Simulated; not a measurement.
## How far each method lies from UCCSDT(Q) for HGe–B–N, quartet

Geometry: that of the HGe–B–N, doublet, kept fixed.

```yaml
atoms:
  - { symbol: Ge, position_ang: [0.0000, -0.0304, 0.6983] }
  - { symbol: B, position_ang: [0.0000, 0.0435, -1.3321] }
  - { symbol: N, position_ang: [0.0000, 0.0118, -2.6461] }
  - { symbol: H, position_ang: [0.0000, 1.5575, 0.7363] }
```

Basis cc-pVDZ. Correlated methods freeze the noble-gas cores and the filled d shells of p-block atoms, which leaves 13 electrons in 44 orbitals. Prefix R: restricted or restricted open-shell reference; prefix U: unrestricted. No spin–orbit coupling is included, and no scalar relativity.

Full CI isn't at hand for all of this; UCCSDT(Q) serves as the reference, and is uncertain by about the last step of the cluster series. The frozen core follows each run's orbitals, which can shift R against U totals by a few meV for light atoms and by up to 0.1 eV past Ca.

Unrestricted rows (U) aren't spin-pure: their determinants' ⟨S²⟩ exceeds S(S+1) by up to 0.12, so they mix in states of higher spin.

```
UHF ⟨S²⟩                          : 3.868
T1 diagnostic (RCCSD)             : 0.0426
largest doubles amplitude (RCCSD) : 0.077
T1 diagnostic (UCCSD)             : 0.0436
```

```csv
level,E − E(UHF) (eV)
UMP2,-6.7062
UCCSD,-7.8444
UCCSD(T),-8.1507
```

Q: Estimate how far UCCSDT(Q) in cc-pVDZ lies from UCCSD(T). The table doesn't fix it; the size of (T) and the diagnostics are the guide.

A: UCCSDT(Q) in cc-pVDZ lies 8.8 kJ/mol below UCCSD(T), which is 30 % of the (T) step (-29.6 kJ/mol). T1 is raised, the determinant isn't spin-pure, and the rest is a large part of (T). The miss exceeds 1 kcal/mol.

The other levels:

```csv
level,E − E(UCCSDT(Q)) (kJ/mol),wall time
UCCSDT,3.1,–
```

Run but not shown, since their state, orbitals or frozen core can't be matched to the reference's or they repeat it: RHF, RMP2, CISD, RCCSD, RCCSD(T), BCCD(T), RCCSDT, RCCSDT(Q).
